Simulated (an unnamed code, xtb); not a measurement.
Stretching the C2–S3 bond in COS (SMILES O=C=S) (multiplicity 1 held, fragments rigid). Energies count from the point at 1.562 Å.
Geometry at that point (charge 0, multiplicity 1):
```xyz
3

O      0.00000     0.00000    -1.68049
C      0.00000     0.00000    -0.52503
S      0.00000     0.00000     1.03713
```

| level | energy at R = 4.999 Å (kJ/mol) | cost |
|---|---|---|
| GFN2-xTB | 483.4 | - |
| R-HF/cc-pV(D+d)Z | 359.4 | - |
| U-HF/cc-pV(D+d)Z | 189.9 | - |
| R-MP2/cc-pV(D+d)Z | 481.8 | - |
| U-MP2/cc-pV(D+d)Z | 360.6 | - |
| R-SCS-MP2/cc-pV(D+d)Z | 444.9 | - |
| U-SCS-MP2/cc-pV(D+d)Z | 331.4 | - |
| R-CCSD/cc-pV(D+d)Z | 391.5 | - |
| R-CCSD(T)/cc-pV(D+d)Z | 400.9 | - |
| R-CCSDT/cc-pV(D+d)Z | 395.4 | - |
| R-CCSDT(Q)/cc-pV(D+d)Z | 392.6 | - |
| CASSCF(6,5)/cc-pV(D+d)Z | 324.2 | - |
| SC-NEVPT2 on CASSCF(6,5)/cc-pV(D+d)Z | 414.1 | ×1 |
| FIC-NEVPT4(SD) on CASSCF(6,5)/cc-pV(D+d)Z | 412.0 | ×2 |
| FIC-MRCISD on CASSCF(6,5)/cc-pV(D+d)Z | 401.8 | - |
| FIC-MRCISD+Q on CASSCF(6,5)/cc-pV(D+d)Z | 412.0 | ×2 |

The rows run from 189.9 (U-HF/cc-pV(D+d)Z) to 483.4 kJ/mol (GFN2-xTB). In cc-pV(D+d)Z the value moves R-HF 359.4, R-MP2 481.8, R-CCSD 391.5, R-CCSD(T) 400.9, a shift of 41.5 from R-HF to R-CCSD(T). The restricted coupled-cluster values at 4.999 Å are not the bond's true dissociation energy: a single closed-shell reference fails to describe the separated S atom, and the singlet curve ends too high, at CO + excited S(¹D) rather than ground-state S(³P). The U- rows end on a mixture of singlet and triplet (⟨S²⟩ = 1.02 for U-HF).

Restricted levels (R-, RO-) in cc, def2 and unpolarised 6-31G sets keep to the state of the molecule at rest. Unrestricted levels (U-) break spin symmetry where that is lower. Active spaces are followed from a long bond inwards. Curves can end on different states.

Correlated levels freeze the cores.

Doubts at one or more of the structures used: a restricted determinant that unrestricted orbitals would lower (R-HF/cc-pV(D+d)Z, R-MP2/cc-pV(D+d)Z, R-SCS-MP2/cc-pV(D+d)Z, R-CCSD/cc-pV(D+d)Z, R-CCSD(T)/cc-pV(D+d)Z, R-CCSDT/cc-pV(D+d)Z, R-CCSDT(Q)/cc-pV(D+d)Z); a spin-contaminated determinant (U-HF/cc-pV(D+d)Z, U-MP2/cc-pV(D+d)Z, U-SCS-MP2/cc-pV(D+d)Z).

Codes used: unnamed code (Gaussian orbitals); xtb for the GFN methods. Values without a source in brackets are computed. The GFN methods have no spin term and hold the electronic entropy of 300 K.

Costs are rough ratios of core time to SC-NEVPT2 on CASSCF(6,5)/cc-pV(D+d)Z (about 2.1 s over the structures, on one shared machine); a dash marks a level with no comparable run of its own.

The unnamed code is a program for electronic structure.
